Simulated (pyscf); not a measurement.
Optimised with ωB97X-D3(BJ)/def2-SVP in PySCF. Correlated levels are frozen-core, on RHF or UHF. ΔMP2 is the change of the MP2 total energy from the triple- to the quadruple-zeta basis.

Problem. acetylene (HC≡CH) + chlorine (Cl–Cl) → HC≡C–Cl + hydrogen chloride (HCl)
Surface: singlet. Broken: C–H, Cl–Cl. Formed: C–Cl, Cl–H. Give ΔE‡ and ΔE from CCSD(T)/def2-TZVPP + ΔMP2(QZVPP), relative to the separated reactants.

Solution. ΔE‡ = 1.93 eV, ΔE = -0.93 eV. Zero-point energy shifts the barrier by 0.00 eV. It is a four-centre exchange, with an imaginary mode of 199i cm⁻¹. One saddle was located; it need not be the lowest between these sides. A restricted solution here is unstable towards spin polarisation, so biradical character is likely and single-reference numbers are less safe. The CCSD(T) − MP2 part came from the unnamed code, without density fitting, on the same reference. The largest closed-shell T1 diagnostic is 0.078, which may signal static correlation.
